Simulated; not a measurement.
Program: an electronic-structure code.

Input file:

```yaml
crystal:
  periodic: [false, false, false]
  atoms:
    - { symbol: B, position_ang: [0.024309, -0.010605, -0.008205] }
    - { symbol: H, position_ang: [-0.043344, -0.293914, 1.177985] }
    - { symbol: C, position_ang: [1.358665, 0.011081, -0.816659] }
    - { symbol: H, position_ang: [1.829938, -0.996695, -0.780555] }
    - { symbol: H, position_ang: [1.250205, 0.319072, -1.874691] }
    - { symbol: H, position_ang: [2.08935, 0.68258, -0.313813] }
    - { symbol: F, position_ang: [-1.147123, 0.288382, -0.609862] }
basis:
  gaussian: { orbitals: cc-pVDZ }
hamiltonian:
  xc: pbe
  dispersion: d4
md:
  timestep: 0.5
  n_steps: 25
  ensemble: nvt_langevin
  initial_velocities: maxwell_boltzmann
  seed: 281822
```

Command:

```bash
$ dft run input.yaml --threads 1 --pin off --max-ram 2048MiB --backend cpu --events-out ev --progress --plain --runs-dir out
```

Problem. What happens when this is run?

Solution. The program refused the input.

```
Error: invalid value for `md.temperature`: is required — the nvt_* ensembles, npt_langevin and the maxwell_boltzmann velocity draw need a target temperature in K
```

Time and hardware: the PBE-D4/cc-pVDZ dynamics run behind this (7 atoms in its input) lasted 0.02 s of wall time on one thread of Arm Neoverse V2. The host was shared, so the time is rough. The program was a development build.
